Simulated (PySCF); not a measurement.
**Static response to an electric field**

Species: C4H5NO.
Atom-mapped SMILES: `[CH3:1][C@@:2]1([C:3]#[N:4])[CH2:5][O:6]1` (hydrogens: H7, H8, H9 on C1; H10, H11 on C5)

Structure used (PBE0-D3(BJ)/def2-SVP), in Å, numbered top down from 1:
```xyz
11
C4H5NO angstrom
C     -0.937   -1.044   -0.106
C      0.072    0.054   -0.317
C     -0.444    1.409   -0.167
N     -0.876    2.474   -0.034
C      1.512   -0.155   -0.088
O      0.979   -0.111   -1.388
H     -0.455   -2.017   -0.271
H     -1.343   -1.010    0.915
H     -1.769   -0.939   -0.816
H      2.144    0.693    0.203
H      1.839   -1.141    0.266
```

Level: CAM-B3LYP/def2-SVPD (PySCF), static field, nuclei fixed, core orbitals frozen in the response. The polarisability tensor in these axes (au):

```
x   56.02 -5.69 -0.43
y   -5.69 60.17  1.33
z   -0.43  1.33 43.24
```

Question: What are the eigenvalues, a third of the trace, and Δα (Δα² = ½Σ(αi − αj)² over the three pairs)?

Answer: Principal values 43.14, 52.06 and 64.23 au; mean 53.15 au = 7.88 Å³ = 8.76 × 10⁻⁴⁰ C²·m²/J; Δα = 18.34 au (35 % of the mean).

Question: What is the dipole moment, and where does it point?

Answer: (1.07, -3.61, 1.53) D, 4.07 D in size, pointing from the negative to the positive side. Measured along this direction, the outermost atoms are N4 at the negative end and H11 and H7 at the positive end.

Question: What are the principal values of the traceless quadrupole moment, Θ = ½Σq(3rr − r²1), about the centre of nuclear charge?

Answer: -10.60, 1.29, 9.31 D·Å. The values depend on the origin, since the dipole doesn't vanish. The electronic extent ⟨r²⟩ about the same centre is 527 bohr², a root-mean-square distance of 1.83 Å for the 44 electrons.

Question: Find the Langevin capture rate constant for NO+ (29.998 u) meeting this molecule (83.037 u), k = 2.342 × 10⁻⁹ cm³/s × √(α in Å³ / reduced mass in u).

Answer: The reduced mass is 22.04 u, so k = 1.40 × 10⁻⁹ cm³/s. The formula leaves out the permanent dipole, which adds to the capture rate.

Question: Along which axes do the principal values lie, and how far do the nuclei extend along each?

Answer: Largest value along (-0.57, 0.82, 0.06), where the nuclei span 4.49 Å; middle along (0.82, 0.57, 0.05), 4.19 Å; least along (0.00, -0.08, 1.00), 2.37 Å. The response follows the extents in order.

Question: Sum over states: ᾱ = Σ f/ω², ω in Eh. What share falls to these 10 lowest TDDFT singlets (eV, f)? 7.25, 0.0103; 7.54, 0.0077; 7.72, 0.0085; 7.86, 0.0192; 8.24, 0.0013; 8.46, 0.0099; 8.69, 0.0282; 8.92, 0.0190; 8.97, 0.0900; 9.11, 0.0405.

Answer: They add up to 2.34 au, 4.4 % of the 53.15 au; the largest single term is 0.83 au, from the state at 8.97 eV. Terms in order: 0.14, 0.10, 0.11, 0.23, 0.01, 0.10, 0.28, 0.18, 0.83, 0.36 au. Higher excitations give the rest. The strengths listed sum to 0.235.

Question: What would n − 1 = 2πNα be for an ideal gas of these molecules at 273.15 K and 1 atm, electronic part alone?

Answer: N = p/kT = 2.6868 × 10¹⁹ cm⁻³, so n − 1 = 2π × N × 7.88 × 10⁻²⁴ cm³ = 1330 × 10⁻⁶ at long wavelengths.

Geometry: PBE0-D3(BJ)/def2-SVP; no solvent, vibrations or thermal averaging.

Run time: the TDDFT CAM-B3LYP/def2-SVPD run behind this (11 atoms in its input) needed 1.9 min on one thread (processor not recorded).
